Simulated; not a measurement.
`C#CSCN` and `NCSCF` differ in one atom or group.

PBE0-D4/def2-TZVP geometries, multiplicity 1. Each molecule was computed in one conformer, which needn't be the lowest.

```tsv
property	`C#CSCN`
size of the dipole moment (ωB97M-V/def2-TZVPP) / D	1.00
HOMO–LUMO gap (B3LYP/def2-TZVPP) / eV	5.86
HOMO energy (PBE0/def2-TZVPP) / eV	-6.55
size of the dipole moment (PBE/def2-TZVPP) / D	1.19
HOMO energy (B3LYP/def2-TZVPP) / eV	-6.33
LUMO energy (B3LYP/def2-TZVPP) / eV	-0.47
```

(1) What does the change do to each property? (An estimate is asked.)

Results:

(1) The calculation gave: 
| property | `NCSCF` | shift |
| --- | --- | --- |
| size of the dipole moment (ωB97M-V/def2-TZVPP) / D | 2.08 | 1.08 |
| HOMO–LUMO gap (B3LYP/def2-TZVPP) / eV | 6.83 | 0.97 |
| HOMO energy (PBE0/def2-TZVPP) / eV | -6.80 | -0.25 |
| size of the dipole moment (PBE/def2-TZVPP) / D | 2.05 | 0.86 |
| HOMO energy (B3LYP/def2-TZVPP) / eV | -6.58 | -0.25 |
| LUMO energy (B3LYP/def2-TZVPP) / eV | 0.25 | 0.72 |

With PBE0 the HOMO falls by 0.25 eV and the LUMO rises by 0.80 eV, so the gap widens by about 1.05 eV. PBE moves the HOMO by -0.11 eV and ωB97M-V by -0.38 eV. Dipoles are sizes alone; their direction can turn.

B3LYP here is the variant with VWN-RPA as its local correlation; programs differ in this.

Positive LUMOs are unbound, so they and the gaps depend on the basis.

Wall-clock times of runs on species here (10 to 11 atoms): PBE0-D4/def2-TZVPP single point (2 runs), 2.1 to 3 s each; B97M-V/def2-TZVPP single point, 6 s; wB97M-V/def2-TZVPP single point (2 runs), 8 to 10 s each; PBE0-D4/def2-TZVP relaxation (2 runs), 18 to 34 s each; PBE0-D4/def2-TZVP vibrational analysis, 2.4 min. They ran on 4 threads of Arm Neoverse V2 (where recorded). Some hosts were shared with other jobs. The program was a development build.
